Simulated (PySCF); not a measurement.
The scaffold ethyl-X carries different groups X. Gas-phase values, no solvent. One relaxed conformer stands for each flexible species; it need not be the lowest. Strings in code marks are SMILES. All members: neutral, multiplicity 1. Level: B3LYP-D3(BJ)/def2-TZVP (PySCF), beside PBE-D3(BJ)/def2-TZVP // B3LYP-D3(BJ)/def2-TZVP (PySCF) at the same geometries. B3LYP has the VWN-RPA correlation part, as in Gaussian.  Orbital energies are measured against the vacuum level.

| species | LUMO, PBE (eV) | LUMO, B3LYP-D3(BJ) (eV) |
|---|---|---|
| `BCC` (H–B–C–C torsion 3°) | -2.30 | withheld |
| `CCC=O` (C–C–C–O torsion 124°) | -1.91 | -1.00 |
| `CCC(C)=O` (C–C–C–O torsion 7°) | -1.47 | -0.58 |
| `CCBr` | -1.04 | -0.29 |
| `CCC(=O)O` (C–C–C–O torsion 0°, O–C–O–H torsion 0°) | -0.90 | -0.06 |
| `CC[SeH]` (C–C–Se–H torsion 63°) | -0.79 | -0.18 |

Question: Fit y = a + b·x, y being the LUMO at the first level, to the 5 complete rows by least squares, with x = the PBE value in eV. Give a, b and the rms residual, and predict the withheld value.

Answer: Means of the 5 rows: x̄ = -1.222, ȳ = -0.422 eV. Σ(x − x̄)² = 0.85828 and Σ(x − x̄)(y − ȳ) = 0.68198, so b = 0.795 and a = ȳ − b·x̄ = 0.549 eV. The rms residual is 0.070 eV. At x = -2.3 the line gives -1.28 eV, outside the range of the fitted rows. The run for `BCC` (H–B–C–C torsion 3°) gave -1.51 eV, so the line is off by 0.23 eV, more than twice the rms residual.

Codes: PySCF.
